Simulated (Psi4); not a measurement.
# revPBE/cc-pVDZ run of C3H7F (SMILES CC(C)F)

Aim: the vertical ionisation energy of C3H7F at revPBE/cc-pVDZ, from 2 runs. 

The calculation is run with Psi4 1.11.

## (1) The molecule

C3H7F has 11 atoms, charge 0, and is taken as a singlet. SMILES: `CC(C)F`. The shape is that of a PBE0-D4/def2-TZVP optimisation.

Bond lengths: C1–C2 1.508 Å, C2–C3 1.508 Å, C2–F4 1.396 Å, C1–H5 1.091 Å, C1–H6 1.092 Å, C1–H7 1.092 Å, C2–H8 1.096 Å, C3–H9 1.092 Å, C3–H10 1.091 Å, C3–H11 1.092 Å. Some angles: C1–C2–C3 113.9°, C1–C2–F4 108.3°, C3–C2–F4 108.3°, C1–C2–H8 110.1°, C3–C2–H8 110.1°, F4–C2–H8 105.9°, C2–C1–H5 110.6°, C2–C1–H6 110.3°, C2–C1–H7 110.4°, C2–C3–H9 110.4°.

## (2) Energy and forces at revPBE/cc-pVDZ

Input file input.dat:

```
memory 1.6 GB

molecule geom {
  0 1
  C     -0.234500     1.045100    -0.703000
  C     -0.479600    -0.306600    -0.081300
  C      0.626400    -0.766200     0.834700
  F     -0.614100    -1.242400    -1.108400
  H     -1.041900     1.303400    -1.390000
  H     -0.180600     1.814100     0.071000
  H      0.707700     1.043900    -1.256000
  H     -1.436600    -0.307200     0.453700
  H      1.578500    -0.788700     0.299400
  H      0.417300    -1.766700     1.216600
  H      0.722800    -0.085600     1.683800
  units angstrom
  symmetry c1
}

set reference rks
set puream true
set e_convergence 1e-09
set d_convergence 1e-08
set scf_type pk
set dft_radial_points 99
set dft_spherical_points 590

energy_value, wavefunction = gradient("revpbe/cc-pVDZ", return_wfn=True)
oeprop(wavefunction, "MULLIKEN_CHARGES", "MAYER_INDICES", "LOWDIN_CHARGES")
```

Run with:

```sh
psi4 -n 1 input.dat output.dat
```

output.dat:

```text
[...]
  Running in c1 symmetry.
[...]
  Nuclear repulsion =  133.058599214639941
[...]
  Multiplicity = 1
[...]
  Nalpha       = 17
  Nbeta        = 17
[...]
    Number of basis functions: 91
[...]
   @RKS iter   1:  -217.88108618108453   -9.03318e-02   9.78363e-03 DIIS/ADIIS
[...]
   @RKS iter  11:  -218.30974425210519   -9.09495e-12   8.27033e-09 DIIS
[...]
    Orbital Energies [Eh]
    ---------------------
    Doubly Occupied:
       1A    -24.245511     2A     -9.971998     3A     -9.900167
       4A     -9.900144     5A     -1.070801     6A     -0.713154
       7A     -0.630450     8A     -0.530241     9A     -0.441730
      10A     -0.411583    11A     -0.395200    12A     -0.347663
      13A     -0.346237    14A     -0.330971    15A     -0.321133
      16A     -0.266097    17A     -0.262340
[...]
  @RKS Final Energy:  -218.30974425210519
   => Energetics <=
    Nuclear Repulsion Energy =            133.0585992146399406
    One-Electron Energy =                -561.4340185186194958
    Two-Electron Energy =                 239.3878800400129592
    DFT Exchange-Correlation Energy =     -29.3222049881385551
    Empirical Dispersion Energy =           0.0000000000000000
    VV10 Nonlocal Energy =                  0.0000000000000000
    Total Energy =                       -218.3097442521051903
[...]
 Multipole Moments:
 ------------------------------------------------------------------------------------
     Multipole            Electronic (a.u.)      Nuclear  (a.u.)        Total (a.u.)
 ------------------------------------------------------------------------------------
 L = 1.  Multiply by 2.5417464519 to convert [e a0] to [Debye]
 Dipole X            :         -2.2824885            2.3802645            0.0977760
 Dipole Y            :         -3.9428223            4.3660588            0.4232365
 Dipole Z            :         -3.3664032            3.8102795            0.4438762
 Magnitude           :                                                    0.6210599
[...]
  -Total Gradient:
     Atom            X                  Y                   Z
    ------   -----------------  -----------------  -----------------
       1        0.000677085898    -0.000681587565    -0.001485707244
       2       -0.001705444874    -0.002533510345    -0.001974486714
       3        0.000772604662    -0.000959159695    -0.001289907283
       4        0.002030184941     0.012798321796     0.013924841805
       5        0.007926781210    -0.002997738289     0.007161083298
       6       -0.000655298689    -0.008647511367    -0.007086628992
       7       -0.009360531183    -0.000576112397     0.005933701464
       8        0.010350473003    -0.000995610855    -0.006973284682
       9       -0.009931411444     0.000620264617     0.004924770698
      10        0.001659224354     0.010196393341    -0.004057635673
      11       -0.001775534096    -0.006231419486    -0.009079175552
[...]
```

Wall time 21 s (1 thread of AMD EPYC 9R45 (Zen 5), shared host); peak memory 0.89 GiB.

## (3) The doublet cation: the energy at U-revPBE/cc-pVDZ

Input file c3h7f.xyz:

```xyz
11
C3H7F
C     -0.234500     1.045100    -0.703000
C     -0.479600    -0.306600    -0.081300
C      0.626400    -0.766200     0.834700
F     -0.614100    -1.242400    -1.108400
H     -1.041900     1.303400    -1.390000
H     -0.180600     1.814100     0.071000
H      0.707700     1.043900    -1.256000
H     -1.436600    -0.307200     0.453700
H      1.578500    -0.788700     0.299400
H      0.417300    -1.766700     1.216600
H      0.722800    -0.085600     1.683800
```

Input file run_ase.py:

```python
import numpy as np
from ase.calculators.psi4 import Psi4
from ase.io import read

a = read('c3h7f.xyz')
calc = Psi4(atoms=a, method='revpbe', basis='cc-pVDZ', memory='1600MB', num_threads=1, charge=1, multiplicity=2, label='psi4-calc', reference='uks')
calc.psi4.set_options({'puream': True, 'e_convergence': 1e-09, 'd_convergence': 1e-08, 'scf_type': 'pk', 'dft_radial_points': 99, 'dft_spherical_points': 590, 'maxiter': 200})
a.calc = calc

print(f'energy: {a.get_potential_energy():.6f} eV')
```

Run with:

```sh
python run_ase.py
```

psi4-calc.dat:

```text
[...]
  Running in c1 symmetry.
[...]
  Nuclear repulsion =  133.058599214639941
[...]
  Multiplicity = 2
[...]
  Nalpha       = 17
  Nbeta        = 16
[...]
    Number of basis functions: 91
[...]
   @UKS iter   1:  -217.38887445489098    4.01880e-01   1.08450e-02 DIIS/ADIIS
[...]
   @UKS iter  17:  -217.91012657134377   -1.13687e-13   8.71118e-09 DIIS
[...]
   @S^2 Observed:                7.513219016E-01
[...]
    Orbital Energies [Eh]
    ---------------------
    Alpha Occupied:
       1A    -24.575626     2A    -10.269078     3A    -10.148940
       4A    -10.148865     5A     -1.384783     6A     -0.986338
       7A     -0.879691     8A     -0.808654     9A     -0.734155
      10A     -0.679487    11A     -0.665639    12A     -0.615018
      13A     -0.592101    14A     -0.586704    15A     -0.563051
      16A     -0.560763    17A     -0.541544
    Alpha Virtual:
      18A     -0.181333    19A     -0.163934    20A     -0.133227
      21A     -0.104412    22A     -0.091587    23A     -0.086525
      24A     -0.068362    25A     -0.059610    26A     -0.050278
[...]
  @UKS Final Energy:  -217.91012657134377
   => Energetics <=
    Nuclear Repulsion Energy =            133.0585992146399406
    One-Electron Energy =                -552.3040161539927340
    Two-Electron Energy =                 230.2707159791525839
    DFT Exchange-Correlation Energy =     -28.9354256111435326
    Empirical Dispersion Energy =           0.0000000000000000
    VV10 Nonlocal Energy =                  0.0000000000000000
    Total Energy =                       -217.9101265713437670
[...]
 Multipole Moments:
 ------------------------------------------------------------------------------------
     Multipole            Electronic (a.u.)      Nuclear  (a.u.)        Total (a.u.)
 ------------------------------------------------------------------------------------
 L = 1.  Multiply by 2.5417464519 to convert [e a0] to [Debye]
 Dipole X            :         -2.2526405            2.3802645            0.1276239
 Dipole Y            :         -3.6571381            4.3660588            0.7089208
 Dipole Z            :         -3.0463271            3.8102795            0.7639524
 Magnitude           :                                                    1.0499904
[...]
```

Standard output:

```text
energy: -5929.636573 eV
```

Wall time 35 s (1 thread of AMD EPYC 9R45 (Zen 5), shared host); peak memory 0.9 GiB.

## (4) Summary of results

Level: revPBE/cc-pVDZ.

| quantity | value |
| --- | --- |
| singlet C3H7F: total energy | -218.30974 Eh |
| singlet C3H7F: dipole moment | 1.58 D |
| singlet C3H7F: HOMO energy | -7.14 eV |
| singlet C3H7F: LUMO energy | 1.20 eV |
| singlet C3H7F: HOMO–LUMO gap | 8.34 eV |
| singlet C3H7F: largest force on an atom | 0.978 eV/Å |
| doublet cation: total energy | -217.91013 Eh |
| doublet cation: HOMO energy (highest over α and β) | -14.57 eV |
| doublet cation: LUMO energy (lowest over α and β) | -14.45 eV |
| doublet cation: ⟨S²⟩ | 0.751 |
| vertical ionisation energy (to the doublet cation) | 10.874 eV |

What this shows: Removing an electron at fixed nuclei costs 10.87 eV (251 kcal/mol). The largest force (singlet C3H7F) is 0.98 eV/Å: the shape isn't a stationary point for this species at this level. −ε(HOMO) before ionisation, 7.14 eV, is 3.74 eV below this ionisation energy. Mulliken charges (singlet C3H7F) run from -0.23 on F4 to +0.09 on C2; they depend strongly on the basis.
